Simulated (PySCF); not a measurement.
# CS (carbon monosulfide) at CCSDT(Q)/STO-6G

Aim: the energy change on altering one bond length of CS (carbon monosulfide) at CCSDT(Q)/STO-6G, from 2 runs. The job is set up through a Python script.

The calculation is run with PySCF 2.14.0.

**1. Starting point**

The species is CS (2 atoms), typed as a singlet with charge 0. SMILES: `[C-]#[S+]`. Geometry: the measured bond length.

Bond lengths: C1–S2 1.535 Å.

**2. A single-point energy at CCSDT(Q)/STO-6G**

Contents of run.py:

```python
from pyscf import gto, scf, cc

mol = gto.Mole()
mol.atom = '''
C        0.000000       0.000000       0.000000
S        0.000000       0.000000       1.534941
'''
mol.charge = 0
mol.max_memory = 1860
mol.verbose = 3
mol.basis = 'sto-6g'
mol.spin = 0
mol.build()

calc0 = scf.RHF(mol)
calc0.conv_tol = 1e-10
calc0.kernel()
if not calc0.converged:
    calc0 = calc0.newton().run(calc0.mo_coeff, calc0.mo_occ)

mycc = cc.CCSDT(calc0, frozen=6)
mycc.kernel()
e_bracket, e_q = mycc.ccsdt_q()
e_final = mycc.e_tot + e_q
print('E = %.10f Eh' % e_final)
```

Started as:

```sh
$ OMP_NUM_THREADS=1 python run.py
```

Standard output:

```text
converged SCF energy = -433.834621183563
_make_eris_incore_RCCSDT

WARN: A large `blksize` is being used, which may cause large memory consumption
      for storing contraction intermediates. If memory is sufficient, consider using
      `pyscf.cc.rccsdt_highm.RCCSDT` instead.

WARN: A large `blksize_oovv` is being used, which may cause large memory consumption
      for storing contraction intermediates. If memory is sufficient, consider using
      `pyscf.cc.rccsdt_highm.RCCSDT` instead.

WARN: A large `blksize_oooo` is being used, which may cause large memory consumption
      for storing contraction intermediates. If memory is sufficient, consider using
      `pyscf.cc.rccsdt_highm.RCCSDT` instead.

RCCSDT converged
E(RCCSDT) = -433.9691516463109   E_corr = -0.1345304627479498
E_corr(same-spin) = -0.0265065209625898
E_corr(oppo-spin) = -0.10802394178536
_make_eris_incore_RCCSDT
E = -433.9688701364 Eh
```

Wall time 1.1 s (1 thread of Arm Neoverse V1, shared host); peak memory 0.1 GiB.

**3. The distorted shape at the same level**

Contents of calc.py:

```python
from pyscf import gto, scf, cc

mol = gto.Mole()
mol.atom = 'C 0.000000 0.000000 -0.306959; S 0.000000 0.000000 1.534941'
mol.max_memory = 1860
mol.verbose = 4
mol.spin = 0
mol.basis = 'sto-6g'
mol.charge = 0
mol.build()

myscf = scf.RHF(mol)
myscf.conv_tol = 1e-10
myscf.kernel()
if not myscf.converged:
    myscf = myscf.newton().run(myscf.mo_coeff, myscf.mo_occ)

mycc = cc.CCSDT(myscf, frozen=6)
mycc.kernel()
e_bracket, e_q = mycc.ccsdt_q()
e_tot = mycc.e_tot + e_q
print('E(%s) = %.9f' % ('CCSDT(Q)', e_tot))
```

Started as:

```sh
$ OMP_NUM_THREADS=1 python calc.py
```

Standard output:

```text
PySCF version 2.14.0

[INPUT] num. atoms = 2
[INPUT] num. electrons = 22
[INPUT] charge = 0
[INPUT] spin (= nelec alpha-beta = 2S) = 0
[INPUT] symmetry False subgroup None
[INPUT] Mole.unit = angstrom
[INPUT] Symbol           X                Y                Z      unit          X                Y                Z       unit  Magmom
[INPUT]  1 C      0.000000000000   0.000000000000  -0.306959000000 AA    0.000000000000   0.000000000000  -0.580068441470 Bohr   0.0
[INPUT]  2 S      0.000000000000   0.000000000000   1.534941000000 AA    0.000000000000   0.000000000000   2.900618107366 Bohr   0.0

nuclear repulsion = 27.5807656486889
number of shells = 8
number of NR pGTOs = 84
number of NR cGTOs = 14
basis = sto-6g
ecp = {}

[... 39 lines left out ...]
converged SCF energy = -433.740602422543
[... 16 lines left out ...]
WARN: A large `blksize` is being used, which may cause large memory consumption
[... 3 lines left out ...]
WARN: A large `blksize_oovv` is being used, which may cause large memory consumption
[... 3 lines left out ...]
WARN: A large `blksize_oooo` is being used, which may cause large memory consumption
[... 13 lines left out ...]
Init t2, MP2 energy = -433.905833348163  E_corr(MP2) -0.165230925620
[... 17 lines left out ...]
RCCSDT converged
[... 5 lines left out ...]
E(CCSDT(Q)) = -433.921575103
```

It took 1.1 s on 1 thread of Arm Neoverse V1, shared host; peak memory 0.1 GiB.

**4. What came out**

At CCSDT(Q)/STO-6G, 6 core orbitals frozen:

```
                                                         quantity          value
                                        first shape: total energy  -433.96887 Eh
                first shape: dipole moment (Hartree–Fock density)         0.97 D
                 first shape: HOMO energy (Hartree–Fock orbitals)       -9.33 eV
                 first shape: LUMO energy (Hartree–Fock orbitals)        6.74 eV
               first shape: HOMO–LUMO gap (Hartree–Fock orbitals)       16.08 eV
         first shape: correlation energy (6 core orbitals frozen)     -134.2 mEh
                                       first shape: T1 diagnostic          0.024
                                    distorted shape: total energy  -433.92158 Eh
            distorted shape: dipole moment (Hartree–Fock density)         0.39 D
             distorted shape: HOMO energy (Hartree–Fock orbitals)       -7.15 eV
             distorted shape: LUMO energy (Hartree–Fock orbitals)        5.08 eV
           distorted shape: HOMO–LUMO gap (Hartree–Fock orbitals)       12.23 eV
     distorted shape: correlation energy (6 core orbitals frozen)     -181.0 mEh
                                   distorted shape: T1 diagnostic          0.066
energy change with the C1–S2 bond stretched from 1.535 to 1.842 Å       1.287 eV
```

What this shows: With the C1–S2 bond stretched from 1.535 to 1.842 Å the energy rises by 1.29 eV (30 kcal/mol). The first shape isn't relaxed at this level, so the change isn't measured from a minimum. The T1 diagnostic (first shape) of 0.024 is above the customary mark of 0.02, so a single reference may not serve. The T1 diagnostic (distorted shape) of 0.066 is above the customary mark of 0.02, so a single reference may not serve.
